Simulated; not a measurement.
One group Y is varied and pulled off as a radical: Y-SnCl3. Isolated molecules, 0 K electronic values unless said otherwise. Each species was relaxed from one start; no search for lower structures was made at this level. In the def2 sets, heavy atoms carry core potentials. Strings in code marks are SMILES. Quantity: electronic energy of homolysis of the metal–ligand bond (relaxed doublet parts, no counterpoise, zero-point or spin–orbit term). Level 1: PBE-D3(BJ)/def2-TZVP // PBE0-D3(BJ)/def2-SVP. Level 2: CAM-B3LYP-D3(BJ)/def2-TZVP // PBE0-D3(BJ)/def2-SVP.

| case | level 1 (kcal/mol) | level 2 (kcal/mol) |
|---|---|---|
| allyl: `C=C[CH2][Sn]([Cl])([Cl])[Cl]` (C–C–C–Sn torsion 99°) | 48.9 | 50.3 |
| benzyl: `[Cl][Sn]([Cl])([Cl])[CH2]c1ccccc1` (Sn–C–C–C torsion 89°) | 52.5 | withheld |
| ethyl: `C[CH2][Sn]([Cl])([Cl])[Cl]` | 62.7 | 64.1 |
| n-butyl: `CCC[CH2][Sn]([Cl])([Cl])[Cl]` (C–C–C–C torsion 180°, C–C–C–Sn torsion -180°) | 63.6 | 65.1 |
| vinyl: `C=[CH][Sn]([Cl])([Cl])[Cl]` | 70.6 | 73.1 |
| phenyl: `[Cl][Sn]([Cl])([Cl])[c]1ccccc1` | 71.7 | 75.1 |

Q: Fit level 2 = a + b·x to the 5 complete rows by least squares, with x = level 1 in kcal/mol. Give a, b and the rms residual, and predict the withheld value.

A: Means of the 5 rows: x̄ = 63.5, ȳ = 65.54 kcal/mol. Σ(x − x̄)² = 331.46 and Σ(x − x̄)(y − ȳ) = 355.68, so b = 1.073 and a = ȳ − b·x̄ = -2.60 kcal/mol. The rms residual is 0.53 kcal/mol. At x = 52.5 the line gives 53.7 kcal/mol. The run for benzyl: `[Cl][Sn]([Cl])([Cl])[CH2]c1ccccc1` (Sn–C–C–C torsion 89°) gave 54.4 kcal/mol, so the line is off by 0.7 kcal/mol, within twice the rms residual.

Codes: unnamed code.
